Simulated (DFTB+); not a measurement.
# CH4O2S2 (SMILES OC(O)(S)S): DFTB2

Aim: the energy difference between two shapes of CH4O2S2 at DFTB2, from 2 runs. 

Program for the calculation: DFTB+ 25.1.

3 further runs of the same task are left out: 3 set aside as unsound or not needed.

## (1) The system as given

CH4O2S2: 9 atoms, total charge 0, spin state singlet. As SMILES, `OC(O)(S)S`. Geometry: optimised at DFTB2. This is one conformer, not always the lowest.

Bond lengths: O1–C2 1.415 Å, C2–O3 1.415 Å, C2–S4 1.859 Å, C2–S5 1.859 Å, O1–H6 0.981 Å, O3–H7 0.981 Å, S4–H8 1.354 Å, S5–H9 1.354 Å. Angles: O1–C2–O3 110.9°, O1–C2–S4 107.9°, O1–C2–S5 108.8°, O3–C2–S4 108.8°, O3–C2–S5 107.9°, S4–C2–S5 112.5°, C2–O1–H6 108.4°, C2–O3–H7 108.4°, C2–S4–H8 98.6°, C2–S5–H9 98.6°.

## (2) The harmonic vibrations at DFTB2

Contents of geo.gen:

```
9 C
O C S H
   1  1     -0.924626     -0.479365     -1.014448
   2  2     -0.000138      0.020330     -0.066205
   3  1      0.710339      1.127663     -0.588307
   4  3      1.207684     -1.337279      0.324417
   5  3     -0.932361      0.596184      1.435066
   6  4     -1.472126      0.268061     -1.337918
   7  4      1.084881      0.873580     -1.459047
   8  4      0.322210     -2.323813      0.599808
   9  4      0.088619      1.198598      2.089203
```

Contents of dftb_in.hsd:

```
Geometry = GenFormat {
  <<< "geo.gen"
}

Driver = SecondDerivatives {
  Delta = 0.001
}

Hamiltonian = DFTB {
  SCC = Yes
  SlaterKosterFiles = Type2FileNames {
    Prefix = "slakos/"
    Separator = ""
    Suffix = ".spl"
    LowerCaseTypeName = Yes
  }
  MaxAngularMomentum = {
    O = "p"
    C = "p"
    S = "d"
    H = "s"
  }
  SCCTolerance = 1e-09
  Filling = Fermi {
    Temperature [Kelvin] = 300
  }
}

Options = {
  WriteResultsTag = Yes
}

ParserOptions = {
  ParserVersion = 14
}
```

Started as:

```console
$ dftb+ > output.log && modes > modes.log
```

Log:

```text
|  DFTB+ development version (commit: a23bfb2)

Reading input file 'dftb_in.hsd'
Parser version: 14

--------------------------------------------------------------------------------
Reading SK-files:
./slakos/oo.spl
./slakos/oc.spl
./slakos/os.spl
./slakos/oh.spl
./slakos/cc.spl
./slakos/cs.spl
./slakos/ch.spl
./slakos/ss.spl
./slakos/sh.spl
./slakos/hh.spl
Done.

Processed input in HSD format written to 'dftb_pin.hsd'

[... 74 lines left out ...]
Total Energy:                      -14.7019248561 H         -400.0597 eV
[... 113 lines left out ...]
Total Mermin free energy:          -14.7019249254 H         -400.0597 eV
[... 112 lines left out ...]
Force related energy:              -14.7019248238 H         -400.0597 eV
[... 117 lines left out ...]
 iSCC Total electronic   Diff electronic      SCC error
[... 118 lines left out ...]
Total Energy:                      -14.7019249863 H         -400.0597 eV
[... 113 lines left out ...]
Total Mermin free energy:          -14.7019250335 H         -400.0597 eV
[... 112 lines left out ...]
Force related energy:              -14.7019249902 H         -400.0597 eV
[... 37 lines left out ...]
 iSCC Total electronic   Diff electronic      SCC error
[... 15 lines left out ...]
 iSCC Total electronic   Diff electronic      SCC error
[... 15 lines left out ...]
 iSCC Total electronic   Diff electronic      SCC error
[... 15 lines left out ...]
 iSCC Total electronic   Diff electronic      SCC error
[... 15 lines left out ...]
 iSCC Total electronic   Diff electronic      SCC error
[... 15 lines left out ...]
 iSCC Total electronic   Diff electronic      SCC error
[... 6 lines left out ...]
Total Energy:                      -14.7019250383 H         -400.0597 eV
Extrapolated to 0K:                -14.7019250383 H         -400.0597 eV
Total Mermin free energy:          -14.7019250383 H         -400.0597 eV
Force related energy:              -14.7019250383 H         -400.0597 eV

Second derivatives completed
Hessian matrix written to hessian.out
Born charges matrix written to born.out

--------------------------------------------------------------------------------
--------------------------------------------------------------------------------
SCC                                    +       0.16 ( 91.3%)       0.62 ( 97.6%)
Post-SCC processing                    +       0.01 (  6.4%)       0.01 (  1.6%)
--------------------------------------------------------------------------------
Missing                                +       0.00 (  2.3%)       0.01 (  0.8%)
Total                                  =       0.18 (100.0%)       0.64 (100.0%)
--------------------------------------------------------------------------------
```

It wrote modes.log:

```text
|  DFTB+ (MODES 0.03)

Interpreting input file 'modes_in.hsd'
--------------------------------------------------------------------------------
--------------------------------------------------------------------------------

Starting main program

 Vibrational modes
      freq.
Mode  cm-1
    1   -0.00
    2   -0.00
    3    0.00
    4    0.00
    5    0.00
    6    0.00
    7  150.64
    8  161.55
    9  199.33
   10  217.88
   11  279.87
   12  338.50
   13  385.98
   14  458.83
   15  471.70
   16  628.87
   17  697.40
   18  775.74
   19  781.98
   20  976.15
   21 1021.65
   22 1257.68
   23 1273.03
   24 2676.72
   25 2677.33
   26 3654.87
   27 3655.03
```

It took 0.68 s on 1 thread of AMD EPYC 9R45 (Zen 5), shared host.

## (3) The distorted shape: energy and forces at DFTB2

Contents of mol.xyz:

```xyz
9

O     -0.983692    -0.437519    -0.877912
C     -0.076092     0.072081     0.037488
O      0.627508     1.161881    -0.451312
S      1.138108    -1.243519     0.399688
S     -1.026392     0.637581     1.491188
H     -1.621392     0.263881    -1.067112
H      1.200900     0.810900    -1.336700
H      0.226308    -2.201119     0.625388
H      0.004808     1.255781     2.086088
```

Contents of dftb_in.hsd:

```
# DFTB2 energy and gradient
Geometry = xyzFormat {
  <<< "mol.xyz"
}
Hamiltonian = DFTB {
  SCC = Yes
  SlaterKosterFiles = Type2FileNames {
    Prefix = "slakos/"
    Separator = ""
    Suffix = ".spl"
    LowerCaseTypeName = Yes
  }
  MaxAngularMomentum = {
    O = "p"
    C = "p"
    S = "d"
    H = "s"
  }
  SCCTolerance = 1e-08
  MaxSCCIterations = 300
  Filling = Fermi {
    Temperature [K] = 300
  }
  SpinPolarisation = Colinear {
    UnpairedElectrons = 0
  }
  SpinConstants = {
    ShellResolvedSpin = No
    O = -0.028
    C = -0.023
    S = -0.016
    H = -0.072
  }
}
Analysis = {
  PrintForces = Yes
}
Options = {
  WriteResultsTag = Yes
}
ParserOptions = {
  ParserVersion = 14
}
```

Started as:

```console
$ dftb+ > dftb.out
```

Log:

```text
|  DFTB+ development version (commit: a23bfb2)

Reading input file 'dftb_in.hsd'
Parser version: 14

--------------------------------------------------------------------------------
Reading SK-files:
./slakos/oo.spl
./slakos/oc.spl
./slakos/os.spl
./slakos/oh.spl
./slakos/cc.spl
./slakos/cs.spl
./slakos/ch.spl
./slakos/ss.spl
./slakos/sh.spl
./slakos/hh.spl
Done.

Processed input in HSD format written to 'dftb_pin.hsd'

[... 52 lines left out ...]
 iSCC Total electronic   Diff electronic      SCC error
    1   -0.14894813E+02    0.00000000E+00    0.47114735E+00
    2   -0.14911290E+02   -0.14894813E+02    0.17835998E+00
    3   -0.14914507E+02   -0.16477276E-01    0.12035347E+00
[... 10 lines of this table left out ...]
   14   -0.14917310E+02   -0.28421709E-13    0.23854690E-09

Total Energy:                      -14.6853117149 H         -399.6077 eV
Extrapolated to 0K:                -14.6853117149 H         -399.6077 eV
Total Mermin free energy:          -14.6853117149 H         -399.6077 eV
Force related energy:              -14.6853117149 H         -399.6077 eV

--------------------------------------------------------------------------------
--------------------------------------------------------------------------------
SCC                                    +       0.01 ( 85.7%)       0.02 ( 90.9%)
--------------------------------------------------------------------------------
Missing                                +       0.00 ( 14.3%)       0.00 (  9.1%)
Total                                  =       0.01 (100.0%)       0.02 (100.0%)
--------------------------------------------------------------------------------
```

detailed.out:

```text
Fermi distribution function

Calculation with static geometry

********************************************************************************
 iSCC Total electronic   Diff electronic      SCC error
   14   -0.14917310E+02   -0.28421709E-13    0.23854690E-09
********************************************************************************

 Total charge:     0.00000000

 Atomic gross charges (e)
 Atom           Charge
    1      -0.43689815
    2       0.53131007
    3      -0.41487570
    4      -0.28507182
    5      -0.28336628
    6       0.31285438
    7       0.28598916
    8       0.14450069
    9       0.14555764

[... 140 lines left out ...]
Band energy:                        -7.1065966511 H         -193.3803 eV
[... 7 lines left out ...]
Band energy:                        -7.1065966511 H         -193.3803 eV
[... 5 lines left out ...]
Energy H0:                         -14.9525341817 H         -406.8792 eV
Energy SCC:                          0.0352241204 H            0.9585 eV
Energy SPIN:                         0.0000000000 H            0.0000 eV
Total Electronic energy:           -14.9173100612 H         -405.9207 eV
Repulsive energy:                    0.2319983464 H            6.3130 eV
Total energy:                      -14.6853117149 H         -399.6077 eV
Extrapolated to 0:                 -14.6853117149 H         -399.6077 eV
Total Mermin free energy:          -14.6853117149 H         -399.6077 eV
Force related energy:              -14.6853117149 H         -399.6077 eV

Non-constrained calculation

SCC converged

Total Forces
    1     -0.010483554206     -0.015503113194     -0.024541121001
    2      0.001962508348     -0.008351342740      0.010504189715
    3      0.051990913887      0.006969400147     -0.078516980052
[... 5 lines of this table left out ...]
    9      0.002952180451      0.004473963362      0.006393007249

Maximal derivative component:        0.785170E-01 au

Dipole moment:   -0.06614874    0.18977750   -0.50624860 au
Dipole moment:   -0.16813334    0.48236633   -1.28675568 Debye
```

Run time: 0.08 s. Hardware: 1 thread of AMD EPYC 9R45 (Zen 5), shared host.

## (4) Outcome

Level: DFTB2.

| quantity | value |
| --- | --- |
| first shape: total energy | -14.70192 Eh |
| first shape: lowest harmonic wavenumber | 151 cm⁻¹ |
| first shape: highest harmonic wavenumber | 3655 cm⁻¹ |
| first shape: zero-point energy | 136.0 kJ/mol |
| distorted shape: total energy | -14.68531 Eh |
| distorted shape: dipole moment | 1.38 D |
| distorted shape: HOMO energy | -6.08 eV |
| distorted shape: LUMO energy | -1.62 eV |
| distorted shape: HOMO–LUMO gap | 4.46 eV |
| distorted shape: largest force on an atom | 4.856 eV/Å |
| energy change with the atoms displaced | 0.452 eV |

In words: With the atoms displaced the energy rises by 0.45 eV (43.6 kJ/mol). All 21 modes (first shape) are real, so the shape is a minimum at this level. The dipole (distorted shape) comes from point charges on the atoms alone, without atomic dipoles, so it is partial. Mulliken charges (distorted shape) run from -0.44 on O1 to +0.53 on C2.
